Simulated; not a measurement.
We consider PtS (P4₂/mmc, No. 131), described by PBE-D3(BJ) (plane waves, PAW).

Run with plane-wave cutoff 500 eV, scalar-relativistic PAW data made under PBE.

Computed at the level's own relaxed cell.

### Question
Give the computed volume per atom, equilibrium lattice constant a and c axis length.

### Answer

* **volume per atom**: 18.44 Å³/atom
* **equilibrium lattice constant a**: 3.473 Å
* **c axis length**: 6.115 Å

Spin–orbit coupling is not included.

Computed values are for the static lattice.

It cost around 29 core-seconds (rough) of CPU time.
